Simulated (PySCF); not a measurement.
**doublet [O2]− at 6 levels**

We compute a comparison of 6 runs (UB3LYP/6-31G*, U-wB97X/aug-cc-pVTZ, UM06-L/aug-cc-pVTZ, UPBE0/aug-cc-pVTZ, UTPSS/aug-cc-pVTZ, USCS-MP2/aug-cc-pVTZ) of doublet [O2]−. 

Program for the calculation: PySCF 2.14.0.

8 further runs of the same task are left out: 1 that didn't finish, 7 set aside as unsound or not needed. Runs told in other sessions of the task aren't counted.

### Step 1. The structure to begin with

[O2]−: 2 atoms, total charge -1, spin state doublet. As SMILES of the parent species, `O=O`. The coordinates come from a GFN2-xTB relaxation. That shape belongs to the parent species and isn't relaxed for this state.

Bond lengths: O1–O2 1.210 Å.

### Step 2. The energy at UB3LYP/6-31G(d) (spherical functions) (run 1)

Contents of input.py:

```python
from pyscf import gto, dft

mol = gto.M(
    atom='O 0.516930 -0.167240 0.266250; O -0.516930 0.167240 -0.266250',
    charge=-1,
    max_memory=1860,
    basis='6-31g*',
    verbose=3,
    spin=1,
)

myscf = dft.UKS(mol, xc='b3lyp')
myscf.grids.level = 5
myscf.conv_tol = 1e-10
myscf.kernel()
if not myscf.converged:
    myscf = myscf.newton().run(myscf.mo_coeff, myscf.mo_occ)

etot = myscf.e_tot
print('Final energy', etot)
```

Run with:

```sh
OMP_NUM_THREADS=1 python input.py
```

The program printed:

```text
WARN: HOMO -0.245908114393545 >= LUMO -0.245908114393544

converged SCF energy = -150.272442012261  <S^2> = 0.75246539  2S+1 = 2.0024639
Final energy -150.27244201226134
```

Wall time 1.9 s (1 thread of Intel Xeon 6975P-C (Granite Rapids), shared host); peak memory 0.2 GiB.

### Step 3. The energy at U-wB97X/aug-cc-pVTZ (run 2)

Contents of input.py:

```python
from pyscf import gto, dft

molecule = gto.M(
    atom='''
O      0.516930    -0.167240     0.266250
O     -0.516930     0.167240    -0.266250
''',
    charge=-1,
    basis='aug-cc-pvtz',
    verbose=3,
    max_memory=1860,
    spin=1,
)

mf = dft.UKS(molecule)
mf.xc = 'wb97x'
mf.conv_tol = 1e-10
mf.grids.level = 5
mf.kernel()
if not mf.converged:
    mf = mf.newton().run(mf.mo_coeff, mf.mo_occ)

e_tot = mf.e_tot
print('E = %.10f Eh' % e_tot)
```

Run with:

```sh
OMP_NUM_THREADS=1 python input.py
```

The program printed:

```text
converged SCF energy = -150.344344901809  <S^2> = 0.75564654  2S+1 = 2.0056386
E = -150.3443449018 Eh
```

Run time: 9.3 s. Hardware: 1 thread of Intel Xeon 6975P-C (Granite Rapids), shared host; peak memory 0.43 GiB.

Runs 3 to 5 aren't shown in full; the table further down has their settings and results.

### Step 4. A single-point energy at USCS-MP2/aug-cc-pVTZ (run 6)

Contents of mol.xyz:

```xyz
2
O2
O      0.516930    -0.167240     0.266250
O     -0.516930     0.167240    -0.266250
```

Contents of calc.py:

```python
from pyscf import gto, scf, mp

mol = gto.M(
    atom='mol.xyz',
    basis='aug-cc-pvtz',
    max_memory=1860,
    verbose=4,
    spin=1,
    charge=-1,
)

calc0 = scf.UHF(mol)
calc0.conv_tol = 1e-10
calc0.kernel()
if not calc0.converged:
    calc0 = calc0.newton().run(calc0.mo_coeff, calc0.mo_occ)

pt = mp.MP2(calc0, frozen=2).run()
energy = calc0.e_tot + 1.2 * pt.e_corr_os + pt.e_corr_ss / 3
print('Final energy', energy)
```

Run with:

```sh
OMP_NUM_THREADS=1 python calc.py
```

The program printed:

```text
PySCF version 2.14.0

[INPUT] num. atoms = 2
[INPUT] num. electrons = 17
[INPUT] charge = -1
[INPUT] spin (= nelec alpha-beta = 2S) = 1
[INPUT] symmetry False subgroup None
[INPUT] Mole.unit = angstrom
[INPUT] Symbol           X                Y                Z      unit          X                Y                Z       unit  Magmom
[INPUT]  1 O      0.516930000000  -0.167240000000   0.266250000000 AA    0.976856125571  -0.316037797072   0.503139580665 Bohr   0.0
[INPUT]  2 O     -0.516930000000   0.167240000000  -0.266250000000 AA   -0.976856125571   0.316037797072  -0.503139580665 Bohr   0.0

nuclear repulsion = 27.9876305330589
number of shells = 26
number of NR pGTOs = 116
number of NR cGTOs = 92
basis = aug-cc-pvtz
ecp = {}

[... 19 lines left out ...]
WARN: beta  nocc = 8  HOMO -0.219375825405501 >= LUMO -0.219375825405489
[... 46 lines left out ...]
converged SCF energy = -149.64073353183  <S^2> = 0.78009195  2S+1 = 2.0298689
[... 1 line left out ...]
******** <class 'pyscf.mp.ump2.UMP2'> ********
nocc = (np.int64(7), np.int64(6)), nmo = (90, 90)
frozen orbitals 2
E(UMP2) = -150.112180285082  E_corr = -0.471446753252451
E(SCS-UMP2) = -150.097252248421  E_corr = -0.456518716591412
E_corr(same-spin) = -0.126020062282533
E_corr(oppo-spin) = -0.345426690969918
Final energy -150.09725224842109
```

It took 1.8 s on 1 thread of Intel Xeon 6975P-C (Granite Rapids), shared host; peak memory 0.21 GiB.

### Step 5. The series

```csv
run,level,integration grid,frozen core orbitals,energy (Eh),HOMO energy (eV),LUMO energy (eV),⟨S²⟩,wall time
1,UB3LYP/6-31G* (spherical functions),5,–,-150.272442,5.40,8.39,0.752,1.9 s
2,U-wB97X/aug-cc-pVTZ,5,–,-150.344345,0.38,7.31,0.756,9.3 s
3,UM06-L/aug-cc-pVTZ,5,–,-150.345862,4.52,5.29,0.757,11 s
4,UPBE0/aug-cc-pVTZ,5,–,-150.225617,2.89,5.91,0.756,6.3 s
5,UTPSS/aug-cc-pVTZ,5,–,-150.400969,4.22,4.92,0.754,11 s
6,USCS-MP2/aug-cc-pVTZ,–,2,-150.097252,-1.02,7.14,0.780,1.8 s
```

### Step 6. What came out

| quantity | value |
| --- | --- |
| run 6: total energy | -150.09725 Eh |
| run 6: HOMO energy (Hartree–Fock orbitals) (highest over α and β) | -1.02 eV |
| run 6: LUMO energy (Hartree–Fock orbitals) (lowest over α and β) | 7.14 eV |
| run 6: correlation energy (2 core orbitals frozen) | -456.5 mEh |
| run 6: ⟨S²⟩ of the reference determinant | 0.780 |

What this shows: Totals of different functionals can't be ranked against each other. In runs 1, 2, 3, 4, 5 the HOMO lies above zero, from self-interaction, a short basis or an electron that isn't bound. All runs together took 41 s, the longest 11 s.
